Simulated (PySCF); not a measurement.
Computed with B3LYP-D3(BJ)/def2-TZVP in PySCF. Isolated molecules, 0 K electronic values unless said otherwise. One relaxed conformer stands for a flexible species; it need not be the lowest. B3LYP has the VWN-RPA correlation part, as in Gaussian. 

Reference species (SMILES): `C=O` (neutral, multiplicity 1).

S1 oscillator strength: 0.000
HOMO–LUMO gap: 6.02 eV

Changed species: `S=CC=O` (O–C–C–S torsion 180°) (X = thioformyl; the reference has X = H).

Predict the effect on the S1 oscillator strength and HOMO–LUMO gap.

the S1 oscillator strength is nearly the same; the HOMO–LUMO gap drops by 2.92 eV, to 3.10 eV.
